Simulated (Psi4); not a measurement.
# SiH4O (Si(OH)H3) at M06-L/cc-pVTZ

Aim: the energy change on altering one bond length of SiH4O (Si(OH)H3) at M06-L/cc-pVTZ, from 2 runs. 

The calculation is run with Psi4 1.11.

**1. The system as given**

The species is SiH4O (6 atoms), meant as a singlet with charge 0. As SMILES, `[H][Si]([H])([H])O`. The coordinates come from a GFN2-xTB relaxation.

Bond lengths: Si1–O2 1.625 Å, O2–H3 0.953 Å, Si1–H4 1.464 Å, Si1–H5 1.464 Å, Si1–H6 1.453 Å. Angles: Si1–O2–H3 122.4°, O2–Si1–H4 110.3°, O2–Si1–H5 110.3°, O2–Si1–H6 101.4°, H4–Si1–H5 108.8°, H4–Si1–H6 112.9°, H5–Si1–H6 112.9°.

**2. Energy and gradient at M06-L/cc-pVTZ**

Contents of input.in:

```
memory 1600 mb

molecule molecule1 {
  0 1
  Si
  O 1 1.625204
  H 2 0.952862 1 122.3801
  H 1 1.464377 2 110.31981 3 60.88288
  H 1 1.463996 4 108.82718 2 121.1831
  H 1 1.453377 5 112.92035 4 -126.19381
  symmetry c1
}

set basis cc-pVTZ
set puream true
set e_convergence 1e-09
set d_convergence 1e-08
set scf_type pk
set dft_radial_points 99
set dft_spherical_points 590

energy_value, wavefunction = gradient('m06-l', return_wfn=True)
oeprop(wavefunction, 'MULLIKEN_CHARGES', 'DIPOLE', 'WIBERG_LOWDIN_INDICES', title='M06-L')
```

Launch:

```sh
$ psi4 input.in input.out -n 1
```

input.out:

```text
[...]
  Running in c1 symmetry.
[...]
  Nuclear repulsion =   65.669472594748370
[...]
  Multiplicity = 1
[...]
  Nalpha       = 13
  Nbeta        = 13
[...]
    Number of basis functions: 120
[...]
   @RKS iter   1:  -366.97379716687556   -2.34232e-01   6.34153e-03 ADIIS/DIIS
[...]
   @RKS iter  11:  -367.17950133318459   -4.32010e-12   4.89004e-09 DIIS
[...]
    Orbital Energies [Eh]
    ---------------------
    Doubly Occupied:
       1A    -65.837827     2A    -18.967500     3A     -5.247439
       4A     -3.557705     5A     -3.555314     6A     -3.555237
       7A     -0.982921     8A     -0.537853     9A     -0.437943
      10A     -0.347734    11A     -0.346532    12A     -0.297193
      13A     -0.272001
[...]
  @RKS Final Energy:  -367.17950133318459
   => Energetics <=
    Nuclear Repulsion Energy =             65.6694725947483704
    One-Electron Energy =                -638.0124005514281862
    Two-Electron Energy =                 236.2618207320791726
    DFT Exchange-Correlation Energy =     -31.0983941085839675
    Empirical Dispersion Energy =           0.0000000000000000
    VV10 Nonlocal Energy =                  0.0000000000000000
    Total Energy =                       -367.1795013331845894
[...]
  -Total Gradient:
     Atom            X                  Y                   Z
    ------   -----------------  -----------------  -----------------
       1        0.000173530659     0.003156613817     0.000569202782
       2       -0.000058059770    -0.001766644878    -0.020806961853
       3        0.000044862375     0.001920854412     0.001702879604
       4        0.004684317935     0.001278052530     0.005736840876
       5       -0.004788928334     0.001472362969     0.005764745793
       6       -0.000058824805    -0.006101430458     0.007531061723
[...]
 Multipole Moments:
 ------------------------------------------------------------------------------------
     Multipole            Electronic (a.u.)      Nuclear  (a.u.)        Total (a.u.)
 ------------------------------------------------------------------------------------
 L = 1.  Multiply by 2.5417464519 to convert [e a0] to [Debye]
 Dipole X            :          0.0006761           -0.0000552            0.0006210
 Dipole Y            :          0.1546804           -0.6410394           -0.4863590
 Dipole Z            :          1.3853749           -1.3233399            0.0620350
 Magnitude           :                                                    0.4902997
[...]
  Mulliken Charges: (a.u.)
   Center  Symbol    Alpha    Beta     Spin     Total
       1    SI     6.86980  6.86980  0.00000  0.26040
       2     O     4.21008  4.21008  0.00000 -0.42017
       3     H     0.39183  0.39183  0.00000  0.21635
       4     H     0.51483  0.51483  0.00000 -0.02967
       5     H     0.51458  0.51458  0.00000 -0.02915
       6     H     0.49888  0.49888  0.00000  0.00224
   Total alpha = 13.00000, Total beta = 13.00000, Total charge =  0.00000
  Wiberg Bond Indices using Orthogonal Lowdin Orbitals:
[...]
```

Run time: 36 s. Hardware: 1 thread of AMD EPYC 9R45 (Zen 5), shared host; peak memory 0.93 GiB.

**3. The distorted shape**

Contents of job.json:

```json
{
  "schema_name": "qcschema_input",
  "schema_version": 1,
  "molecule": {
    "schema_name": "qcschema_molecule",
    "schema_version": 2,
    "symbols": ["Si", "O", "H", "H", "H", "H"],
    "geometry": [-0.69815554, -1.29500286, -1.52697241, -0.69739965, -1.25142577, 1.54390813, 0.61854516, 1.17340654, 3.24515108, 1.89660851, -1.29084546, -2.48872962, -2.0217953, 0.92230729, -2.51960775, -2.02221104, -3.64714496, -2.03440167],
    "molecular_charge": 0,
    "molecular_multiplicity": 1,
    "fix_symmetry": "c1",
    "fix_com": true,
    "fix_orientation": true
  },
  "driver": "gradient",
  "model": {
    "method": "m06-l",
    "basis": "cc-pVTZ"
  },
  "keywords": {
    "puream": true,
    "e_convergence": 1e-09,
    "d_convergence": 1e-08,
    "scf_type": "pk",
    "dft_radial_points": 99,
    "dft_spherical_points": 590
  }
}
```

Launch:

```sh
$ psi4 --qcschema job.json -n 1 --memory 1600MB
```

stdout:

```text
[...]
  Running in c1 symmetry.
[...]
  Nuclear repulsion =   62.899666256336978
[...]
  Multiplicity = 1
[...]
  Nalpha       = 13
  Nbeta        = 13
[...]
    Number of basis functions: 120
[...]
   @RKS iter   1:  -366.67252984268669   -1.53264e-01   7.20080e-03 ADIIS/DIIS
[...]
   @RKS iter  13:  -367.03504063217736   -1.42109e-12   1.25769e-09 DIIS
[...]
    Orbital Energies [Eh]
    ---------------------
    Doubly Occupied:
       1A    -65.833924     2A    -18.987803     3A     -5.244332
       4A     -3.554519     5A     -3.552307     6A     -3.552026
       7A     -0.918995     8A     -0.490974     9A     -0.376197
      10A     -0.340675    11A     -0.338725    12A     -0.287394
      13A     -0.258539
[...]
  @RKS Final Energy:  -367.03504063217736
   => Energetics <=
    Nuclear Repulsion Energy =             62.8996662563369782
    One-Electron Energy =                -632.7127504222571588
    Two-Electron Energy =                 233.6739211285453734
    DFT Exchange-Correlation Energy =     -30.8958775948025561
    Empirical Dispersion Energy =           0.0000000000000000
    VV10 Nonlocal Energy =                  0.0000000000000000
    Total Energy =                       -367.0350406321773562
[...]
 Multipole Moments:
 ------------------------------------------------------------------------------------
     Multipole            Electronic (a.u.)      Nuclear  (a.u.)        Total (a.u.)
 ------------------------------------------------------------------------------------
 L = 1.  Multiply by 2.5417464519 to convert [e a0] to [Debye]
 Dipole X            :         17.1412848          -16.8822274            0.2590574
 Dipole Y            :         31.4614206          -30.9837228            0.4776978
 Dipole Z            :         12.8839504          -12.8239367            0.0600137
 Magnitude           :                                                    0.5467244
[...]
  -Total Gradient:
     Atom            X                  Y                   Z
    ------   -----------------  -----------------  -----------------
       1       -0.011329085444    -0.019923703338     0.003403636227
       2       -0.026874881939    -0.050404440903    -0.074391424007
       3        0.033570520687     0.062104228426     0.053051042449
       4       -0.004242275840     0.002302397931     0.007602516595
       5        0.004166266625    -0.002493795345     0.007706831020
       6        0.004716399670     0.008430701733     0.003119283768
[...]
```

The result, in JSON:

```text
{
 "driver": "gradient",
 "model": {
  "method": "m06-l",
  "basis": "cc-pVTZ"
 },
 "success": true,
 "return_result": [-0.011329085443633254, -0.019923703337630053, 0.0034036362270451204, -0.026874881938885826, -0.050404440902952666, -0.07439142400652202, 0.0335705206867397, 0.06210422842636654, 0.05305104244881512, -0.004242275840113441, 0.002302397931462569, 0.007602516595466027, 0.004166266624702847, -0.0024937953452264794, 0.007706831020063108, 0.004716399669689508, 0.008430701733093154, 0.0031192837678236385],
 "properties": {
  "calcinfo_nbasis": 120,
  "calcinfo_nmo": 120,
  "calcinfo_nalpha": 13,
  "calcinfo_nbeta": 13,
  "calcinfo_natom": 6,
  "nuclear_repulsion_energy": 62.89966625633698,
  "return_energy": -367.03504063217736,
  "return_gradient": [-0.011329085443633254, -0.019923703337630053, 0.0034036362270451204, -0.026874881938885826, -0.050404440902952666, -0.07439142400652202, 0.0335705206867397, 0.06210422842636654, 0.05305104244881512, -0.004242275840113441, 0.002302397931462569, 0.007602516595466027, 0.004166266624702847, -0.0024937953452264794, 0.007706831020063108, 0.004716399669689508, 0.008430701733093154, 0.0031192837678236385],
  "scf_one_electron_energy": -632.7127504222572,
  "scf_two_electron_energy": 233.67392112854537,
  "scf_xc_energy": -30.895877594802556,
  "scf_dipole_moment": [0.2590573835121006, 0.47769784344432153, 0.060013736993056455],
  "scf_total_energy": -367.03504063217736,
  "scf_total_gradient": [-0.011329085443633254, -0.019923703337630053, 0.0034036362270451204, -0.026874881938885826, -0.050404440902952666, -0.07439142400652202, 0.0335705206867397, 0.06210422842636654, 0.05305104244881512, -0.004242275840113441, 0.002302397931462569, 0.007602516595466027, 0.004166266624702847, -0.0024937953452264794, 0.007706831020063108, 0.004716399669689508, 0.008430701733093154, 0.0031192837678236385],
  "scf_iterations": 13
 }
}
```

Run time: 39 s. Hardware: 1 thread of AMD EPYC 9R45 (Zen 5), shared host; peak memory 0.93 GiB.

**4. What came out**

Level: M06-L/cc-pVTZ.

```
                                                         quantity          value
                                        first shape: total energy  -367.17950 Eh
                                       first shape: dipole moment         1.25 D
                                         first shape: HOMO energy       -7.40 eV
                                         first shape: LUMO energy        0.13 eV
                                       first shape: HOMO–LUMO gap        7.53 eV
                            first shape: largest force on an atom     1.074 eV/Å
                                    distorted shape: total energy  -367.03504 Eh
                                   distorted shape: dipole moment         1.39 D
                                     distorted shape: HOMO energy       -7.04 eV
                                     distorted shape: LUMO energy       -4.66 eV
                                   distorted shape: HOMO–LUMO gap        2.37 eV
                        distorted shape: largest force on an atom     4.823 eV/Å
energy change with the O2–H3 bond stretched from 0.953 to 1.715 Å       3.931 eV
```

In words: One bond (distorted shape) is far stretched, which a spin-restricted single reference describes badly; a broken-symmetry solution may lie lower. With the O2–H3 bond stretched from 0.953 to 1.715 Å the energy rises by 3.93 eV (379 kJ/mol). The first shape isn't relaxed at this level, so the change isn't measured from a minimum. A restricted reference can't describe the breaking bond well at this length. The largest force (first shape) is 1.07 eV/Å: the shape isn't a stationary point for this species at this level.
